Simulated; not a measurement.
**Nudged elastic band run: CH$_{6}$NSi, charge +1**

Input file:

```yaml
crystal:
  periodic: [false, false, false]
  atoms:
    - { symbol: C, position_ang: [-0.787027, 0.678624, -1.070964] }
    - { symbol: "N", position_ang: [0.294835, 0.312293, -0.496328] }
    - { symbol: Si, position_ang: [0.44195, -0.685152, 1.083153] }
    - { symbol: H, position_ang: [-1.746061, 0.405991, -0.633971] }
    - { symbol: H, position_ang: [-0.763126, 1.259568, -1.991528] }
    - { symbol: H, position_ang: [1.162118, 0.599842, -0.956475] }
    - { symbol: H, position_ang: [-0.975541, -0.899754, 1.429785] }
    - { symbol: H, position_ang: [1.189544, 0.214331, 1.98092] }
    - { symbol: H, position_ang: [1.183317, -1.885733, 0.655418] }
total_charge: 1
basis:
  gaussian: { orbitals: "6-31G*" }
hamiltonian:
  xc: pbe0
  dispersion: d4
neb:
  order_check: false
  images: 5
  f_tol: 0.05
  max_iterations: 60
  final_atoms:
    - { symbol: C, position_ang: [-0.78684159, 0.67970546, -1.07033169] }
    - { symbol: "N", position_ang: [0.29471053, 0.31020609, -0.49721502] }
    - { symbol: Si, position_ang: [0.44203832, -0.68504342, 1.08388964] }
    - { symbol: H, position_ang: [-0.76129824, 1.2607113, -1.99083078] }
    - { symbol: H, position_ang: [-1.74712958, 0.4109004, -0.63368284] }
    - { symbol: H, position_ang: [1.16160539, 0.5942006, -0.96037506] }
    - { symbol: H, position_ang: [-0.97518943, -0.90283761, 1.42944609] }
    - { symbol: H, position_ang: [1.18636321, 0.21654702, 1.98221733] }
    - { symbol: H, position_ang: [1.18575039, -1.88437984, 0.65689233] }
  initial_path:
    images:
      - { positions_ang: [[-0.787027, 0.678624, -1.070964], [0.294835, 0.312293, -0.496328], [0.44195, -0.685152, 1.083153], [-1.746061, 0.405991, -0.633971], [-0.763126, 1.259568, -1.991528], [1.162118, 0.599842, -0.956475], [-0.975541, -0.899754, 1.429785], [1.189544, 0.214331, 1.98092], [1.183317, -1.885733, 0.655418]] }
      - { positions_ang: [[-0.78267723, 0.68541482, -1.06149587], [0.28789365, 0.33268135, -0.47082096], [0.43937749, -0.71506007, 1.07455972], [-1.60934217, 0.79334021, -0.66373147], [-0.89171574, 0.88738631, -1.95967568], [1.15849553, 0.65878824, -0.88730396], [-0.96642979, -0.99229571, 1.37882763], [1.13105997, 0.19592556, 1.99183999], [1.23334728, -1.84617071, 0.5978106]] }
      - { positions_ang: [[-0.77832747, 0.69220565, -1.05202774], [0.28095231, 0.3530697, -0.44531392], [0.43680499, -0.74496814, 1.06596645], [-1.47262333, 1.18068941, -0.69349194], [-1.02030549, 0.51520461, -1.92782335], [1.15487306, 0.71773449, -0.81813292], [-0.95731858, -1.08483742, 1.32787025], [1.07257594, 0.17752012, 2.00275998], [1.28337756, -1.80660842, 0.54020319]] }
      - { positions_ang: [[-0.7739777, 0.69899647, -1.04255961], [0.27401096, 0.37345804, -0.41980688], [0.43423248, -0.77487621, 1.05737317], [-1.3359045, 1.56803862, -0.72325241], [-1.14889523, 0.14302292, -1.89597103], [1.15125059, 0.77668073, -0.74896188], [-0.94820737, -1.17737912, 1.27691288], [1.01409191, 0.15911468, 2.01367996], [1.33340785, -1.76704613, 0.48259579]] }
      - { positions_ang: [[-0.77826566, 0.69256613, -1.05181697], [0.28091082, 0.35237406, -0.44560959], [0.43683443, -0.74493195, 1.06621199], [-1.14436908, 1.46559618, -1.14577853], [-1.34830668, 0.23231541, -1.4752083], [1.15470219, 0.71585402, -0.81943294], [-0.95720139, -1.08586528, 1.32775728], [1.07151568, 0.17825879, 2.00319242], [1.28418869, -1.80615737, 0.54069463]] }
      - { positions_ang: [[-0.78255362, 0.6861358, -1.06107433], [0.28781067, 0.33129007, -0.47141231], [0.43943638, -0.71498769, 1.07505082], [-0.95283366, 1.36315374, -1.56830466], [-1.54771813, 0.32160791, -1.05444557], [1.15815379, 0.65502731, -0.889904], [-0.96619541, -0.99435145, 1.37860169], [1.12893945, 0.19740291, 1.99270487], [1.23496954, -1.8452686, 0.59879348]] }
      - { positions_ang: [[-0.78684159, 0.67970546, -1.07033169], [0.29471053, 0.31020609, -0.49721502], [0.44203832, -0.68504342, 1.08388964], [-0.76129824, 1.2607113, -1.99083078], [-1.74712958, 0.4109004, -0.63368284], [1.16160539, 0.5942006, -0.96037506], [-0.97518943, -0.90283761, 1.42944609], [1.18636321, 0.21654702, 1.98221733], [1.18575039, -1.88437984, 0.65689233]] }
```

Command:

```bash
$ dft run input.yaml --threads 1 --pin off --max-ram 2048MiB --backend cpu --events-out ev --progress --plain --runs-dir out
```

Output, in part (warnings, iteration lines, the closing report on the highest movable image, with atoms numbered from 0):

```
NEB end point (image 0): max|allowed force component| = 1.171e-2 eV/Å (the criterion of neb.relax_end_points is 1.000e-2)
NEB end point (image 6): max|allowed force component| = 7.455e-3 eV/Å (the criterion of neb.relax_end_points is 1.000e-2)
NEB iter   1: max|band force component| = 1.641e1 eV/Å  barrier→ = 5.6984 eV  barrier← = 5.6984 eV  Δτ_max = 0.1961 Å  (165 SCF iters)
NEB iter   2: max|band force component| = 2.876e0 eV/Å  barrier→ = 2.9029 eV  barrier← = 2.9029 eV  Δτ_max = 0.1661 Å  (141 SCF iters)
NEB iter   3: max|band force component| = 2.983e0 eV/Å  barrier→ = 3.2578 eV  barrier← = 3.2578 eV  Δτ_max = 0.0886 Å  (133 SCF iters)
NEB iter   4: max|band force component| = 9.777e-1 eV/Å  barrier→ = 2.8700 eV  barrier← = 2.8700 eV  Δτ_max = 0.1260 Å  (122 SCF iters)
NEB iter   5: max|band force component| = 7.201e-1 eV/Å  barrier→ = 2.7636 eV  barrier← = 2.7636 eV  Δτ_max = 0.1653 Å  (122 SCF iters)
NEB iter   6: max|band force component| = 8.700e-1 eV/Å  barrier→ = 2.3976 eV  barrier← = 2.3976 eV  Δτ_max = 0.0762 Å  (128 SCF iters)
NEB iter   7: max|band force component| = 6.056e-1 eV/Å  barrier→ = 2.1526 eV  barrier← = 2.1526 eV  Δτ_max = 0.0284 Å  (117 SCF iters)
NEB iter   8: max|band force component| = 1.179e0 eV/Å  barrier→ = 2.1790 eV  barrier← = 2.1789 eV  CI = image 3  Δτ_max = 0.1744 Å  (115 SCF iters)
NEB iter   9: max|band force component| = 1.231e0 eV/Å  barrier→ = 1.8788 eV  barrier← = 1.8788 eV  CI = image 3  Δτ_max = 0.1965 Å  (126 SCF iters)
NEB iter  10: max|band force component| = 1.414e0 eV/Å  barrier→ = 1.8265 eV  barrier← = 1.8265 eV  CI = image 4  Δτ_max = 0.2000 Å  (125 SCF iters)
NEB iter  11: max|band force component| = 1.109e0 eV/Å  barrier→ = 2.0447 eV  barrier← = 2.0447 eV  CI = image 3  Δτ_max = 0.1967 Å  (128 SCF iters)
NEB iter  12: max|band force component| = 1.320e0 eV/Å  barrier→ = 1.7498 eV  barrier← = 1.7498 eV  CI = image 3  Δτ_max = 0.2000 Å  (126 SCF iters)
NEB iter  13: max|band force component| = 1.426e0 eV/Å  barrier→ = 1.6831 eV  barrier← = 1.6831 eV  CI = image 4  Δτ_max = 0.2000 Å  (125 SCF iters)
NEB iter  14: max|band force component| = 1.556e0 eV/Å  barrier→ = 2.0029 eV  barrier← = 2.0029 eV  CI = image 3  Δτ_max = 0.2000 Å  (129 SCF iters)
NEB iter  15: max|band force component| = 1.706e0 eV/Å  barrier→ = 1.6618 eV  barrier← = 1.6618 eV  CI = image 3  Δτ_max = 0.1950 Å  (131 SCF iters)
NEB iter  16: max|band force component| = 1.822e0 eV/Å  barrier→ = 1.5345 eV  barrier← = 1.5345 eV  CI = image 3  Δτ_max = 0.1973 Å  (129 SCF iters)
NEB iter  17: max|band force component| = 1.889e0 eV/Å  barrier→ = 1.7557 eV  barrier← = 1.7557 eV  CI = image 3  Δτ_max = 0.1994 Å  (133 SCF iters)
NEB iter  18: max|band force component| = 2.174e0 eV/Å  barrier→ = 1.9695 eV  barrier← = 1.9695 eV  CI = image 3  Δτ_max = 0.1973 Å  (129 SCF iters)
NEB iter  19: max|band force component| = 1.986e0 eV/Å  barrier→ = 2.2707 eV  barrier← = 2.2707 eV  CI = image 3  Δτ_max = 0.2000 Å  (129 SCF iters)
NEB iter  20: max|band force component| = 1.683e0 eV/Å  barrier→ = 2.7091 eV  barrier← = 2.7091 eV  CI = image 3  Δτ_max = 0.1969 Å  (126 SCF iters)
NEB iter  21: max|band force component| = 7.492e-1 eV/Å  barrier→ = 2.7998 eV  barrier← = 2.7998 eV  CI = image 3  Δτ_max = 0.0838 Å  (132 SCF iters)
NEB iter  22: max|band force component| = 5.325e-1 eV/Å  barrier→ = 2.7779 eV  barrier← = 2.7779 eV  CI = image 3  Δτ_max = 0.0929 Å  (122 SCF iters)
NEB iter  23: max|band force component| = 4.015e-1 eV/Å  barrier→ = 2.7507 eV  barrier← = 2.7507 eV  CI = image 3  Δτ_max = 0.0851 Å  (122 SCF iters)
NEB iter  24: max|band force component| = 3.913e-1 eV/Å  barrier→ = 2.7482 eV  barrier← = 2.7482 eV  CI = image 3  Δτ_max = 0.0143 Å  (120 SCF iters)
NEB iter  25: max|band force component| = 1.857e-1 eV/Å  barrier→ = 2.7432 eV  barrier← = 2.7432 eV  CI = image 3  Δτ_max = 0.0115 Å  (109 SCF iters)
NEB iter  26: max|band force component| = 5.503e-2 eV/Å  barrier→ = 2.7418 eV  barrier← = 2.7418 eV  CI = image 3  Δτ_max = 0.0234 Å  (102 SCF iters)
NEB iter  27: max|band force component| = 2.984e-2 eV/Å  barrier→ = 2.7413 eV  barrier← = 2.7413 eV  CI = image 3  Δτ_max = 0.0088 Å  (112 SCF iters)
NEB iter  28: max|band force component| = 2.252e-2 eV/Å  barrier→ = 2.7412 eV  barrier← = 2.7412 eV  CI = image 3  Δτ_max = 0.0000 Å  (147 SCF iters)
Total energy: -10485.41700563 eV, -385.3319676860 hartree
Atom 0 at    -0.680607     0.504719    -1.174329 Å, force     0.012281    -0.007851     0.005688 eV/Å
Atom 1 at     0.458010     0.529938    -0.525557 Å, force    -0.009201     0.004019     0.021903 eV/Å
Atom 2 at     0.439612    -0.675366     0.981554 Å, force     0.000448    -0.010160     0.014484 eV/Å
Atom 3 at    -1.667003     0.598084    -0.688666 Å, force    -0.009873    -0.004702     0.003234 eV/Å
Atom 4 at    -0.681364     0.300246    -2.252949 Å, force    -0.000524     0.005102    -0.014211 eV/Å
Atom 5 at     0.784876     1.384350    -0.060309 Å, force     0.007406    -0.005030    -0.007298 eV/Å
Atom 6 at    -0.859803    -0.481710     1.664583 Å, force    -0.001070     0.008338    -0.007108 eV/Å
Atom 7 at     1.617128    -0.162329     1.704315 Å, force     0.002085     0.006292    -0.007543 eV/Å
Atom 8 at     0.589161    -1.997922     0.351368 Å, force    -0.001553     0.003993    -0.009149 eV/Å
Dipole moment:    -0.420229     0.355583    -0.263142 e Å
```

The run converged. The band force fell under the threshold earlier too, but the program's further tests of the path sent the band on. Neighbouring images differ by up to 2.2 eV, so the band resolves the path poorly. A vibrational analysis at the climbing image gives one clearly imaginary mode, 1699i cm⁻¹: a first-order saddle point. Limits of this set-up: the dipole of an ion depends on the origin.

Final band (atoms are numbered from 1 in the order of the input):

```tsv
image	path coordinate (Å)	energy (eV)	dihedral H5–C1–N2–Si3 (°)
0	0.00	0.00	-180
1	0.82	0.03	-176
2	1.65	0.59	-141
3	2.47	2.74	-126
4	3.90	0.54	-48
5	5.33	0.05	-1
6	6.76	0.00	0
```

The run took 3.2 min on 1 thread of Intel(R) Xeon(R) Platinum 8559C (Emerald Rapids) (shared host), peak memory 0.15 GiB.
